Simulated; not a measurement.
Compare A (`CC(C)C(C)C(C)C`) with its isomer B (`CCCCCCCC`).

Calculated with an electronic-structure code (gas phase, PBE0-D4/def2-TZVP geometries, no zero-point term in ΔE). CCSD(T)/CBS adds triple-zeta CCSD(T) − MP2 to the extrapolated MP2 energy (def2 sets, frozen cores). DFT in def2-TZVPP. B3LYP here is the variant with VWN-RPA as its local correlation; programs differ in this. Each species was taken in one conformer, which may not be the lowest.

(1) Which is lower in electronic energy at CCSD(T)/CBS, and by how much? (An estimate is asked.)

(2) Give E(B) − E(A) in kcal/mol with MP2/def2-TZVPP, CCSD(T)/def2-TZVPP, B3LYP-D4, CCSD(T)/def2-SVP, r2SCAN-D4, CCSD/def2-TZVPP, B2PLYP. (An estimate is asked.)

Largest T1 diagnostic: 0.009.

## Answers

(1) The program gave: A, by 0.0 kcal/mol. So small a gap doesn't settle the order.

(2) The program gave: MP2/def2-TZVPP 1.4, CCSD(T)/def2-TZVPP 0.3, B3LYP-D4 -1.3, CCSD(T)/def2-SVP -0.2, r2SCAN-D4 -0.8, CCSD/def2-TZVPP -0.8, B2PLYP -2.6. The order is the other way round with B3LYP-D4, CCSD(T)/def2-SVP, r2SCAN-D4, CCSD/def2-TZVPP, B2PLYP.

In def2-TZVPP, CCSD(T) changes the Hartree–Fock value by +7.2 kcal/mol (the triples alone add +1.1 kcal/mol) and MP2 changes it by +8.3 kcal/mol. The D4 term adds +3.8 kcal/mol with B3LYP and +2.1 kcal/mol with PBE0; it sums over pairs of atoms, weighted by their polarisabilities, and B3LYP, whose exchange is more repulsive, gets the larger term.

Wall times of runs on species here (26 atoms): CCSD(T)/def2-SVP single point (2 runs), 2.2 to 2.5 s each; B3LYP-D4/def2-TZVPP single point (2 runs), 2.4 to 2.7 s each; r2SCAN-D4/def2-TZVPP single point (2 runs), 2.6 to 2.8 s each; CCSD(T)/def2-TZVPP single point (2 runs), 22 to 26 s each. They ran on one NVIDIA H100 GPU, with 6 threads (processor not recorded). Some GPUs were shared with other jobs. The program was a development build.
